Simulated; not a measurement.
The input, for the program:

```yaml
crystal:
  periodic: [false, false, false]
  atoms:
    - {symbol: W, position_ang: [0.000000, 0.000000, 1.460058]}
    - {symbol: N, position_ang: [0.000000, 0.000000, -0.220962]}
    - {symbol: H, position_ang: [0.000000, 0.000000, -1.239096]}
basis:
  gaussian: {orbitals: def2-SVP}
total_charge: 1
magnetization: {spin_polarized: false, initial_magnetization: 1}
hamiltonian: {xc: hf}
output: {orbitals: {seedname: orbitals}}
```

```sh
$ dft run in.yaml --threads 1 --pin off --events-out ev --progress --plain --max-ram 2393MiB
```

Output:

```
512 factors; integrals over basis functions are off by at most 9.6e-4 eV
mean field evaluation 1: about -3280.6217 eV, gradient 7.4e1 eV
mean field evaluation 2: about -3280.6286 eV, gradient 7.4e1 eV
mean field evaluation 4: about -3291.6679 eV, gradient 1.8e1 eV
mean field evaluation 8: about -3292.5024 eV, gradient 3.6e-1 eV
mean field evaluation 16: about -3292.5031 eV, gradient 4.4e-4 eV
mean field evaluation 32: about -3292.5122 eV, gradient 1.3e-2 eV
mean field evaluation 64: about -3292.4904 eV, gradient 1.5e-2 eV
mean field evaluation 96: about -3292.5115 eV, gradient 3.3e-1 eV
mean field evaluation 128: about -3290.4701 eV, gradient 5.9e-1 eV
mean field evaluation 160: about -3289.6323 eV, gradient 6.4e-1 eV
mean field evaluation 192: about -3292.4959 eV, gradient 1.0e-1 eV
mean field evaluation 224: about -3281.5825 eV, gradient 1.3e1 eV
mean field -3292.51217873 eV, -120.9975908234 hartree, gradient 2.1e-6 eV, S^2 0.750000; 6 other end points of the search recorded, 0 dependent functions left out
reference -3292.51217873 eV, -120.9975908234 hartree; 11, 10 occupied and 40, 41 virtual orbitals, 512 factors
Total energy: -3292.51217873 eV, -120.9975908234 hartree
```

Ran on 1 thread of Intel Xeon 6975P-C, shared host: 0.87 s wall, 0.15 GiB peak host memory.
